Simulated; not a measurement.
Input file:

```yaml
crystal:
  periodic: [false, false, false]
  atoms:
    - {symbol: P, position_ang: [0.000000, 0.104530, 3.603918]}
    - {symbol: Na, position_ang: [0.000000, -0.033956, -5.346877]}
    - {symbol: H, position_ang: [0.000000, 0.852470, 6.986007]}
    - {symbol: H, position_ang: [0.000000, -3.290148, 4.221592]}
basis:
  gaussian: {orbitals: 6-31G}
magnetization: {spin_polarized: true, initial_magnetization: 2}
correlation: {method: mp2, electrons: outside_noble_gas}
scf: {lower_state_search: light}
```

```sh
$ dft run in.yaml --threads 1 --pin off --events-out ev --progress --plain --max-ram 2393MiB
```

Log:

```
338 factors; integrals over basis functions are off by at most 2.1e-4 eV
mean field evaluation 1: about -13692.8433 eV, gradient 6.5e0 eV
mean field evaluation 2: about -13692.8441 eV, gradient 6.5e0 eV
mean field evaluation 4: about -13693.0504 eV, gradient 7.3e0 eV
mean field evaluation 8: about -13693.7238 eV, gradient 7.1e0 eV
mean field evaluation 16: about -13701.6426 eV, gradient 4.9e-5 eV
mean field evaluation 32: about -13701.6410 eV, gradient 2.9e-4 eV
mean field evaluation 64: about -13698.0286 eV, gradient 5.6e0 eV
mean field evaluation 96: about -13693.0591 eV, gradient 7.6e0 eV
mean field -13701.68288361 eV, -503.5275586383 hartree, gradient 3.0e-6 eV, S^2 3.976700; 9 other end points of the search recorded, 0 dependent functions left out
10 core orbitals not correlated: weight in the atoms' cores, before any rotation towards them, 1.000 or more for the frozen orbitals, at most 0.000 for the correlated occupied ones
reference -13701.68288361 eV, -503.5275586383 hartree; 5, 3 occupied and 15, 17 virtual orbitals, 338 factors
second order -0.31785316 eV of doubles, -0.00000000 eV of singles
Total energy: -13702.00073677 eV, -503.5392395267 hartree
```

Ran on 1 thread of AMD EPYC 9B45, shared host: 0.24 s wall, 0.18 GiB peak host memory.
